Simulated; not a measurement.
# Cubic perovskite KNbO₃ (cubic high-temperature phase)

These are r²SCANh (plane waves, PAW) values and carry that method's errors.

Settings: plane-wave cutoff 520 eV, 6×6×6 k mesh, Fermi–Dirac smearing 0.01 eV, no spin polarisation, scalar-relativistic PAW data made under PBE.

Cell: measured lattice: a = 4.0200 Å, b = 4.0200 Å, c = 4.0200 Å, α = 90.00°, β = 90.00°, γ = 90.00°.

```yaml
band_gap: 2.65 eV (on the SCF k mesh)
smallest_direct_gap_on_the_k_points_sampled: 3.34 eV
```

Note: held by symmetry at 0 K, a high-temperature phase can be a saddle point; cell and atoms aren't relaxed at this level (pressure -5.2 GPa).

Spin–orbit coupling is not included.

Computed values are for the static lattice.
